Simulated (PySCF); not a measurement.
# The first ionisation energy along the halogens

All values are computed (PySCF 2.14, energy differences of UHF-based or UKS calculations, no spin-orbit coupling). Values in eV. The last column holds reference values (NIST; (s) semi-empirical, (t) theoretical, else measured). Unmarked ones compare directly (S terms, centres of terms, or small fine structure); those marked * lie between the lowest fine-structure levels and include a spin-orbit shift.

```
                               element                                   configurations     UHF  MP2 (valence)  SCS-MP2 (valence)     LDA     PBE    PBE0  reference
     F (aug-cc-pVQZ, non-relativistic)                      [He] 2s2 2p5 → [He] 2s2 2p4  15.653         17.395             17.401  17.959  17.658  17.447     17.427
Cl (aug-cc-pV(Q+d)Z, non-relativistic)                      [Ne] 3s2 3p5 → [Ne] 3s2 3p4  11.766         12.869             12.886  13.203  12.973  12.956     12.974
Br (aug-cc-pVQZ-PP with ECP10MDF, ECP)            [Ar] 3d10 4s2 4p5 → [Ar] 3d10 4s2 4p4  10.708         11.673             11.690  12.026  11.748  11.763     11.844
 I (aug-cc-pVQZ-PP with ECP28MDF, ECP)            [Kr] 4d10 5s2 5p5 → [Kr] 4d10 5s2 5p4   9.537         10.389             10.408  10.789  10.501  10.524     10.519
At (aug-cc-pVQZ-PP with ECP60MDF, ECP)  [Xe] 4f14 5d10 6s2 6p5 → [Xe] 4f14 5d10 6s2 6p4   8.973          9.790              9.812  10.260   9.949   9.960    9.318 *
```

```csv
method,elements,mean error (eV),mean absolute error (eV),largest error (eV)
UHF,4,-1.275,1.275,-1.774
MP2 (valence),4,-0.110,0.110,-0.171
SCS-MP2 (valence),4,-0.094,0.094,-0.154
LDA,4,0.304,0.304,0.532
PBE,4,0.029,0.086,0.231
PBE0,4,-0.018,0.031,-0.081
```

For At a determinant mixes LS terms or the coupling is close to jj, so these rows are model values.

Errors include the incompleteness of the basis and the frozen core.

"Valence" correlates the outer s and p shells and, in groups 3 to 12 and the f block, the outer d or f shell, open or full, or the next shell where the ion has no valence electron left; the wider scheme adds the next inner shell.
